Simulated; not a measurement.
OsPt3: from a trial structure to a relaxed crystal

These are results of DFT PBE, scalar-relativistic, plane waves, PAW, not measurements. Cutoff 420 eV, Γ-centred k mesh, Gaussian smearing, no spin polarisation in the final step.

OsPt3 was placed on the Li3N structure type (P6/mmm, No. 191), with Os in place of N, Pt in place of Li, at a guessed volume.

```yaml
crystal:
  lattice:
    - [4.09661, 0.00000, 0.00000]
    - [-2.04831, 3.54777, 0.00000]
    - [0.00000, 0.00000, 4.32355]
  atoms:
    - { symbol: Os, position: [0.00000, 0.00000, 0.00000] }
    - { symbol: Pt, position: [0.00000, 0.00000, 0.50000] }
    - { symbol: Pt, position: [0.33333, 0.66667, 0.00000] }
    - { symbol: Pt, position: [0.66667, 0.33333, 0.00000] }
```

Cell and atoms relax at zero pressure; the relaxation can't lower the symmetry of the start. After a coarse first stage the cell is made exact in the group found at 0.06 Å.

Energies over the elements count from the elements' standard structures at the same level, with no empirical corrections.

(1) What does it relax into?

(2) What are its volume, energy, density and gap?

Answers

(1) It keeps P6/mmm (No. 191). The result has the Li3N structure. Conventional cell: a = 4.563 Å, c = 4.802 Å. Os is coordinated by 2 Pt at 2.40 Å and 6 Pt at 2.63 Å; Pt on Wyckoff site b (1 atom of the primitive cell) is coordinated by 2 Os at 2.40 Å; Pt on Wyckoff site c (2 atoms of the primitive cell) is coordinated by 3 Os at 2.63 Å and 3 Pt at 2.63 Å.

```cif
data_structure
_symmetry_space_group_name_H-M 'P6/mmm'
_symmetry_Int_Tables_number 191
_cell_length_a 4.5630
_cell_length_b 4.5630
_cell_length_c 4.8022
_cell_angle_alpha 90.000
_cell_angle_beta 90.000
_cell_angle_gamma 120.000
_cell_volume 86.59
loop_
_atom_site_label
_atom_site_type_symbol
_atom_site_symmetry_multiplicity
_atom_site_Wyckoff_symbol
_atom_site_fract_x
_atom_site_fract_y
_atom_site_fract_z
_atom_site_occupancy
Os1 Os 1 a 0.00000 0.00000 0.00000 1
Pt1 Pt 1 b 0.00000 0.00000 0.50000 1
Pt2 Pt 2 c 0.33333 0.66667 0.00000 1
```

(2) The volume per atom is 21.65 Å³. The density is 14.87 g/cm³. The energy over the elements is 1.02 eV/atom and the gap on the 12×12×10 mesh is 0 eV (a metal).

The final run used a 12×12×10 mesh on its 4-atom cell and 0.10 eV smearing. The k mesh leaves about 4 meV/atom of noise in metals. Spin–orbit coupling is left out. Symmetry constrained the relaxation, so the result can be a saddle point.

Cost: 3 runs of about 0.88 core-minutes in all, on Intel Xeon 6975P-C (Granite Rapids) (shared hosts).